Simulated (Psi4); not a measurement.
# CHFO (formyl fluoride) at TD-HCTH/407/cc-pVTZ (density fitting, tdscf states 4, tdscf triplets also, triplets also)

Wanted: the vertical excitations of CHFO (formyl fluoride). 

The calculation is run with Psi4 1.11.

## Step 1: The molecule

CHFO has 4 atoms, charge 0, and is taken as a singlet. As SMILES, `O=CF`. All atoms were displaced at random from a relaxed shape.

Bond lengths: O1–C2 1.198 Å, C2–F3 1.267 Å, C2–H4 1.181 Å. Angles: O1–C2–F3 119.5°, O1–C2–H4 116.6°, F3–C2–H4 123.8°.

## Step 2: The excited states at TD-HCTH/407/cc-pVTZ (density fitting, tdscf states 4, tdscf triplets also, triplets also)

Input file calc.inp:

```
memory 1.6 GB

molecule mol {
  0 1
  O     -0.791314     0.252569     0.772157
  C      0.028376     0.088254    -0.085627
  F      0.588855    -1.041983    -0.203457
  H      0.190898     0.983277    -0.839006
  symmetry c1
}

set globals {
  basis cc-pVTZ
  scf_type df
  tdscf_states 4
  tdscf_tda false
  tdscf_triplets also
}

e_tot, wfn = energy("td-hcth407", return_wfn=True)
print_variables()
```

Started as:

```bash
psi4 -n 1 calc.inp calc.out
```

calc.out:

```text
Psi4 1.11 release

   => Loading Basis Set <=

    Name: CC-PVTZ
    Role: ORBITAL
    Keyword: BASIS

         ---------------------------------------------------------
                                   SCF
                              RKS Reference
                        1 Threads,   1525 MiB Core
         ---------------------------------------------------------

  ==> Geometry <==

    Molecular point group: c1
    Full point group: C1

    Geometry (in Angstrom), charge = 0, multiplicity = 1:

       Center              X                  Y                   Z               Mass
    ------------   -----------------  -----------------  -----------------  -----------------
         O           -0.771797977361     0.538107500842     0.634407531155    15.994914619570
         C            0.047892022639     0.373792500842    -0.223376468845    12.000000000000
         F            0.608371022639    -0.756444499158    -0.341206468845    18.998403162730
         H            0.210414022639     1.268815500842    -0.976755468845     1.007825032230

  Running in c1 symmetry.

  Rotational constants: A =      2.78190  B =      0.42582  C =      0.36938 [cm^-1]
  Rotational constants: A =  83399.20995  B =  12765.82523  C =  11073.80494 [MHz]
  Nuclear repulsion =   68.640658024173959

  Charge       = 0
  Multiplicity = 1
  Electrons    = 24
  Nalpha       = 12
  Nbeta        = 12

  ==> Algorithm <==

  SCF Algorithm Type is DF.
  DIIS enabled.
  MOM disabled.
  Fractional occupation disabled.
  Guess Type is SAD.
  Energy threshold   = 1.00e-06
  Density threshold  = 1.00e-06
  Integral threshold = 1.00e-12

  ==> Primary Basis <==

  Basis Set: CC-PVTZ
    Blend: CC-PVTZ
    Number of shells: 36
    Number of basis functions: 104
    Number of Cartesian functions: 120
    Spherical Harmonics?: true
    Max angular momentum: 3

  ==> DFT Potential <==

   => LibXC <=

    Version 7.1.2

   => Composite Functional: HCTH407 <=

    HCTH407 GGA Exchange-Correlation Functional

    Deriv               =              1
    GGA                 =           TRUE
    Meta                =          FALSE

    Exchange Hybrid     =          FALSE
    MP2 Hybrid          =          FALSE

   => Exchange-Correlation Functionals <=

    1.0000         HCTH/407

   => LibXC Density Thresholds  <==

    XC_GGA_XC_HCTH_407:  1.00E-14

   => Molecular Quadrature <=

    Radial Scheme          =       TREUTLER
    Pruning Scheme         =           NONE
    Nuclear Scheme         =       TREUTLER

    Blocking Scheme        =         OCTREE
    BS radius alpha        =              1
    Pruning alpha          =              1
    Radial Points          =             75
    Spherical Points       =            302
    Total Points           =          87379
    Total Blocks           =            710
    Max Points             =            255
    Max Functions          =            104
    Weights Tolerance      =       1.00E-15

   => Loading Basis Set <=

    Name: (CC-PVTZ AUX)
    Role: JKFIT
    Keyword: DF_BASIS_SCF

  ==> Integral Setup <==

  DFHelper Memory: AOs need 0.024 GiB; user supplied 0.888 GiB.
  SCF_SUBTYPE=INCORE selected. In-core MEM_DF algorithm will be used.
  Using in-core AOs.

  ==> MemDFJK: Density-Fitted J/K Matrices <==

    J tasked:                   Yes
    K tasked:                    No
    wK tasked:                   No
    Memory [MiB]:               909
    Algorithm:                 Core
    Schwarz Cutoff:           1E-12
    Mask sparsity (%):       0.0000
    Fitting Condition:        1E-10

   => Auxiliary Basis Set <=

  Basis Set: (CC-PVTZ AUX)
    Blend: CC-PVTZ-JKFIT
    Number of shells: 85
    Number of basis functions: 267
    Number of Cartesian functions: 323
    Spherical Harmonics?: true
    Max angular momentum: 4

  Cached 100.0% of DFT collocation blocks in 0.229 [GiB].

  Minimum eigenvalue in the overlap matrix is 2.8878313813E-03.
  Reciprocal condition number of the overlap matrix is 5.7519260640E-04.
    Using symmetric orthogonalization.

  ==> Pre-Iterations <==

  SCF Guess: Superposition of Atomic Densities via on-the-fly atomic UHF (no occupation information).

   -------------------------
    Irrep   Nso     Nmo
   -------------------------
     A        104     104
   -------------------------
    Total     104     104
   -------------------------

  ==> Iterations <==

                           Total Energy        Delta E     RMS |[F,P]|

   @DF-RKS iter SAD:  -213.50978968714409   -2.13510e+02   0.00000e+00
   @DF-RKS iter   1:  -213.60818579642972   -9.83961e-02   6.83449e-03 ADIIS/DIIS
   @DF-RKS iter   2:  -212.65875061004374    9.49435e-01   1.53728e-02 ADIIS/DIIS
   @DF-RKS iter   3:  -213.75223077338507   -1.09348e+00   2.92071e-03 ADIIS/DIIS
   @DF-RKS iter   4:  -213.78533133449278   -3.31006e-02   1.13538e-03 ADIIS/DIIS
   @DF-RKS iter   5:  -213.78927032910835   -3.93899e-03   4.48222e-04 ADIIS/DIIS
   @DF-RKS iter   6:  -213.78998365781510   -7.13329e-04   9.13413e-05 DIIS
   @DF-RKS iter   7:  -213.79002249857331   -3.88408e-05   1.53994e-05 DIIS
   @DF-RKS iter   8:  -213.79002357634474   -1.07777e-06   1.75256e-06 DIIS
   @DF-RKS iter   9:  -213.79002358821009   -1.18654e-08   2.29631e-07 DIIS
  Energy and wave function converged.

  ==> Post-Iterations <==

   Electrons on quadrature grid:
      Ntotal   =   24.0000004522 ; deviation = 4.522e-07

    Orbital Energies [Eh]
    ---------------------

    Doubly Occupied:

[... 29 lines left out ...]
    Total Energy =                       -213.7900235882100901
[... 123 lines left out ...]
Excited State    4 (1 A):   0.28403 au   160.42 nm f = 0.0511
[... 37 lines left out ...]
  "TD-DFT ROOT 0 (A) -> ROOT 2 (A) OSCILLATOR STRENGTH (VEL)"            =>       0.003195879666
[... 11 lines left out ...]
  "TD-DFT ROOT 0 (A) -> ROOT 4 (A) ROTATORY STRENGTH (VEL)"              =>       0.009461402809
[... 11 lines left out ...]
  "TD-DFT ROOT 0 (IN A) -> ROOT 3 (IN A) OSCILLATOR STRENGTH (LEN)"      =>       0.000000000000
[... 11 lines left out ...]
  "TD-DFT ROOT 0 -> ROOT 1 OSCILLATOR STRENGTH (LEN) - A TRANSITION"     =>       0.000000000000
[... 11 lines left out ...]
  "TD-DFT ROOT 0 -> ROOT 2 OSCILLATOR STRENGTH (VEL) - A TRANSITION"     =>       0.003195879666
[... 11 lines left out ...]
  "TD-DFT ROOT 0 -> ROOT 3 ROTATORY STRENGTH (LEN) - A TRANSITION"       =>       0.000000000000
[... 11 lines left out ...]
  "TD-DFT ROOT 0 -> ROOT 4 ROTATORY STRENGTH (VEL) - A TRANSITION"       =>       0.009461402809
[... 11 lines left out ...]
  "TD-DFT ROOT 3 TOTAL ENERGY - A TRANSITION"                            =>    -213.568901795561
[... 11 lines left out ...]
  "TD-HCTH407 ROOT 0 (A) -> ROOT 2 (A) OSCILLATOR STRENGTH (VEL)"        =>       0.003195879666
[... 11 lines left out ...]
  "TD-HCTH407 ROOT 0 (A) -> ROOT 4 (A) ROTATORY STRENGTH (VEL)"          =>       0.009461402809
[... 11 lines left out ...]
  "TD-HCTH407 ROOT 0 (IN A) -> ROOT 3 (IN A) OSCILLATOR STRENGTH (LEN)"  =>       0.000000000000
[... 11 lines left out ...]
  "TD-HCTH407 ROOT 0 -> ROOT 1 OSCILLATOR STRENGTH (LEN) - A TRANSITION" =>       0.000000000000
[... 11 lines left out ...]
  "TD-HCTH407 ROOT 0 -> ROOT 2 OSCILLATOR STRENGTH (VEL) - A TRANSITION" =>       0.003195879666
[... 11 lines left out ...]
  "TD-HCTH407 ROOT 0 -> ROOT 3 ROTATORY STRENGTH (LEN) - A TRANSITION"   =>       0.000000000000
[... 11 lines left out ...]
  "TD-HCTH407 ROOT 0 -> ROOT 4 ROTATORY STRENGTH (VEL) - A TRANSITION"   =>       0.009461402809
[... 11 lines left out ...]
  "TD-HCTH407 ROOT 3 TOTAL ENERGY - A TRANSITION"                        =>    -213.568901795561
[... 19 lines left out ...]
  "TD-DFT ROOT 0 (A) -> ROOT 1 (A) RIGHT EIGENVECTOR ALPHA"              =>      -0.000009155665 ... -0.000012948879 12 by 92
[... 11 lines left out ...]
  "TD-DFT ROOT 0 (A) -> ROOT 3 (A) LEFT EIGENVECTOR BETA"                =>      -0.000000042628 ... -0.000000879749 12 by 92
[... 11 lines left out ...]
  "TD-DFT ROOT 0 (IN A) -> ROOT 1 (IN A) ELECTRIC TRANSITION DIPOLE MOMENT (VEL)" =>       0.000000000000 ... 0.000000000000 1 by 3
[... 11 lines left out ...]
  "TD-DFT ROOT 0 (IN A) -> ROOT 2 (IN A) RIGHT EIGENVECTOR BETA"         =>       0.000022162614 ... 0.000000156282 12 by 92
[... 11 lines left out ...]
  "TD-DFT ROOT 0 (IN A) -> ROOT 4 (IN A) MAGNETIC TRANSITION DIPOLE MOMENT (VEL)" =>      -0.161467533287 ... -0.091054662397 1 by 3
[... 11 lines left out ...]
  "TD-DFT ROOT 0 -> ROOT 1 MAGNETIC TRANSITION DIPOLE MOMENT (VEL) - A TRANSITION" =>       0.000000000000 ... 0.000000000000 1 by 3
[... 11 lines left out ...]
  "TD-DFT ROOT 0 -> ROOT 2 LEFT EIGENVECTOR BETA - A TRANSITION"         =>       0.000000219464 ... -0.000000002472 12 by 92
[... 11 lines left out ...]
  "TD-DFT ROOT 0 -> ROOT 3 LEFT EIGENVECTOR ALPHA - A TRANSITION"        =>      -0.000000042628 ... -0.000000879749 12 by 92
[... 11 lines left out ...]
  "TD-DFT ROOT 0 -> ROOT 4 ELECTRIC TRANSITION DIPOLE MOMENT (VEL) - A TRANSITION" =>       0.055480605381 ... -0.107487901297 1 by 3
[... 11 lines left out ...]
  "TD-HCTH407 ROOT 0 (A) -> ROOT 1 (A) ELECTRIC TRANSITION DIPOLE MOMENT (VEL)" =>       0.000000000000 ... 0.000000000000 1 by 3
[... 11 lines left out ...]
  "TD-HCTH407 ROOT 0 (A) -> ROOT 2 (A) RIGHT EIGENVECTOR BETA"           =>       0.000022162614 ... 0.000000156282 12 by 92
[... 11 lines left out ...]
  "TD-HCTH407 ROOT 0 (A) -> ROOT 4 (A) MAGNETIC TRANSITION DIPOLE MOMENT (VEL)" =>      -0.161467533287 ... -0.091054662397 1 by 3
[... 11 lines left out ...]
  "TD-HCTH407 ROOT 0 (IN A) -> ROOT 2 (IN A) LEFT EIGENVECTOR ALPHA"     =>       0.000000219464 ... -0.000000002472 12 by 92
[... 11 lines left out ...]
  "TD-HCTH407 ROOT 0 (IN A) -> ROOT 4 (IN A) ELECTRIC TRANSITION DIPOLE MOMENT (LEN)" =>      -0.159818663188 ... 0.367604762651 1 by 3
[... 11 lines left out ...]
  "TD-HCTH407 ROOT 0 -> ROOT 1 LEFT EIGENVECTOR ALPHA - A TRANSITION"    =>      -0.000000079049 ... -0.000000197422 12 by 92
[... 11 lines left out ...]
  "TD-HCTH407 ROOT 0 -> ROOT 2 ELECTRIC TRANSITION DIPOLE MOMENT (VEL) - A TRANSITION" =>       0.020705013478 ... 0.023370095283 1 by 3
  "TD-HCTH407 ROOT 0 -> ROOT 2 LEFT EIGENVECTOR ALPHA"                   =>       0.000000219464 ... -0.000000002472 12 by 92
  "TD-HCTH407 ROOT 0 -> ROOT 2 LEFT EIGENVECTOR ALPHA - A TRANSITION"    =>       0.000000219464 ... -0.000000002472 12 by 92
  "TD-HCTH407 ROOT 0 -> ROOT 2 LEFT EIGENVECTOR BETA"                    =>       0.000000219464 ... -0.000000002472 12 by 92
  "TD-HCTH407 ROOT 0 -> ROOT 2 LEFT EIGENVECTOR BETA - A TRANSITION"     =>       0.000000219464 ... -0.000000002472 12 by 92
  "TD-HCTH407 ROOT 0 -> ROOT 2 MAGNETIC TRANSITION DIPOLE MOMENT (VEL)"  =>      -0.319661849714 ... 0.308067732337 1 by 3
  "TD-HCTH407 ROOT 0 -> ROOT 2 MAGNETIC TRANSITION DIPOLE MOMENT (VEL) - A TRANSITION" =>      -0.319661849714 ... 0.308067732337 1 by 3
  "TD-HCTH407 ROOT 0 -> ROOT 2 RIGHT EIGENVECTOR ALPHA"                  =>       0.000022162614 ... 0.000000156282 12 by 92
  "TD-HCTH407 ROOT 0 -> ROOT 2 RIGHT EIGENVECTOR ALPHA - A TRANSITION"   =>       0.000022162614 ... 0.000000156282 12 by 92
  "TD-HCTH407 ROOT 0 -> ROOT 2 RIGHT EIGENVECTOR BETA"                   =>       0.000022162614 ... 0.000000156282 12 by 92
  "TD-HCTH407 ROOT 0 -> ROOT 2 RIGHT EIGENVECTOR BETA - A TRANSITION"    =>       0.000022162614 ... 0.000000156282 12 by 92
  "TD-HCTH407 ROOT 0 -> ROOT 3 ELECTRIC TRANSITION DIPOLE MOMENT (LEN)"  =>       0.000000000000 ... 0.000000000000 1 by 3
  "TD-HCTH407 ROOT 0 -> ROOT 3 ELECTRIC TRANSITION DIPOLE MOMENT (LEN) - A TRANSITION" =>       0.000000000000 ... 0.000000000000 1 by 3
  "TD-HCTH407 ROOT 0 -> ROOT 3 ELECTRIC TRANSITION DIPOLE MOMENT (VEL)"  =>       0.000000000000 ... 0.000000000000 1 by 3
  "TD-HCTH407 ROOT 0 -> ROOT 3 ELECTRIC TRANSITION DIPOLE MOMENT (VEL) - A TRANSITION" =>       0.000000000000 ... 0.000000000000 1 by 3
  "TD-HCTH407 ROOT 0 -> ROOT 3 LEFT EIGENVECTOR ALPHA"                   =>      -0.000000042628 ... -0.000000879749 12 by 92
  "TD-HCTH407 ROOT 0 -> ROOT 3 LEFT EIGENVECTOR ALPHA - A TRANSITION"    =>      -0.000000042628 ... -0.000000879749 12 by 92
  "TD-HCTH407 ROOT 0 -> ROOT 3 LEFT EIGENVECTOR BETA"                    =>      -0.000000042628 ... -0.000000879749 12 by 92
  "TD-HCTH407 ROOT 0 -> ROOT 3 LEFT EIGENVECTOR BETA - A TRANSITION"     =>      -0.000000042628 ... -0.000000879749 12 by 92
  "TD-HCTH407 ROOT 0 -> ROOT 3 MAGNETIC TRANSITION DIPOLE MOMENT (VEL)"  =>       0.000000000000 ... 0.000000000000 1 by 3
  "TD-HCTH407 ROOT 0 -> ROOT 3 MAGNETIC TRANSITION DIPOLE MOMENT (VEL) - A TRANSITION" =>       0.000000000000 ... 0.000000000000 1 by 3
  "TD-HCTH407 ROOT 0 -> ROOT 3 RIGHT EIGENVECTOR ALPHA"                  =>      -0.000004823127 ... -0.000050182343 12 by 92
  "TD-HCTH407 ROOT 0 -> ROOT 3 RIGHT EIGENVECTOR ALPHA - A TRANSITION"   =>      -0.000004823127 ... -0.000050182343 12 by 92
  "TD-HCTH407 ROOT 0 -> ROOT 3 RIGHT EIGENVECTOR BETA"                   =>      -0.000004823127 ... -0.000050182343 12 by 92
  "TD-HCTH407 ROOT 0 -> ROOT 3 RIGHT EIGENVECTOR BETA - A TRANSITION"    =>      -0.000004823127 ... -0.000050182343 12 by 92
  "TD-HCTH407 ROOT 0 -> ROOT 4 ELECTRIC TRANSITION DIPOLE MOMENT (LEN)"  =>      -0.159818663188 ... 0.367604762651 1 by 3
  "TD-HCTH407 ROOT 0 -> ROOT 4 ELECTRIC TRANSITION DIPOLE MOMENT (LEN) - A TRANSITION" =>      -0.159818663188 ... 0.367604762651 1 by 3
  "TD-HCTH407 ROOT 0 -> ROOT 4 ELECTRIC TRANSITION DIPOLE MOMENT (VEL)"  =>       0.055480605381 ... -0.107487901297 1 by 3
  "TD-HCTH407 ROOT 0 -> ROOT 4 ELECTRIC TRANSITION DIPOLE MOMENT (VEL) - A TRANSITION" =>       0.055480605381 ... -0.107487901297 1 by 3
  "TD-HCTH407 ROOT 0 -> ROOT 4 LEFT EIGENVECTOR ALPHA"                   =>      -0.000000020149 ... -0.000000069708 12 by 92
  "TD-HCTH407 ROOT 0 -> ROOT 4 LEFT EIGENVECTOR ALPHA - A TRANSITION"    =>      -0.000000020149 ... -0.000000069708 12 by 92
  "TD-HCTH407 ROOT 0 -> ROOT 4 LEFT EIGENVECTOR BETA"                    =>      -0.000000020149 ... -0.000000069708 12 by 92
  "TD-HCTH407 ROOT 0 -> ROOT 4 LEFT EIGENVECTOR BETA - A TRANSITION"     =>      -0.000000020149 ... -0.000000069708 12 by 92
  "TD-HCTH407 ROOT 0 -> ROOT 4 MAGNETIC TRANSITION DIPOLE MOMENT (VEL)"  =>      -0.161467533287 ... -0.091054662397 1 by 3
  "TD-HCTH407 ROOT 0 -> ROOT 4 MAGNETIC TRANSITION DIPOLE MOMENT (VEL) - A TRANSITION" =>      -0.161467533287 ... -0.091054662397 1 by 3
  "TD-HCTH407 ROOT 0 -> ROOT 4 RIGHT EIGENVECTOR ALPHA"                  =>      -0.000001413737 ... -0.000003645984 12 by 92
  "TD-HCTH407 ROOT 0 -> ROOT 4 RIGHT EIGENVECTOR ALPHA - A TRANSITION"   =>      -0.000001413737 ... -0.000003645984 12 by 92
  "TD-HCTH407 ROOT 0 -> ROOT 4 RIGHT EIGENVECTOR BETA"                   =>      -0.000001413737 ... -0.000003645984 12 by 92
  "TD-HCTH407 ROOT 0 -> ROOT 4 RIGHT EIGENVECTOR BETA - A TRANSITION"    =>      -0.000001413737 ... -0.000003645984 12 by 92

    Psi4 run time: 0:00:39.01
```

It took 42 s on 1 thread of Intel Xeon Platinum 8375C at 2.90GHz (Ice Lake), shared host; peak memory 0.5 GiB.

The roots found:

```
excited state  energy (eV)  strength  label
            1        4.924    0.0000    A 3
            2        5.589    0.0027    A 1
            3        6.017    0.0000    A 3
            4        7.729    0.0511    A 1
```

## Step 3: Outcome

Level: TD-HCTH/407/cc-pVTZ (density fitting, tdscf states 4, tdscf triplets also, triplets also).

```
                                   quantity          value
          ground-state or mean-field energy  -213.79002 Eh
 dipole moment (HCTH/407 Kohn–Sham density)         2.11 D
  HOMO energy (HCTH/407 Kohn–Sham orbitals)       -7.35 eV
  LUMO energy (HCTH/407 Kohn–Sham orbitals)       -2.00 eV
HOMO–LUMO gap (HCTH/407 Kohn–Sham orbitals)        5.34 eV
                   lowest excitation energy        4.92 eV
```

**Reading.** The brightest of the 4 transitions from the ground state lies at 7.73 eV (160 nm, f = 0.051); the lowest, at 4.92 eV, has f = 0.000. Roots above 7.3 eV lie over the negative of the HOMO energy, where those of Rydberg kind are poorly described; valence roots are less touched.
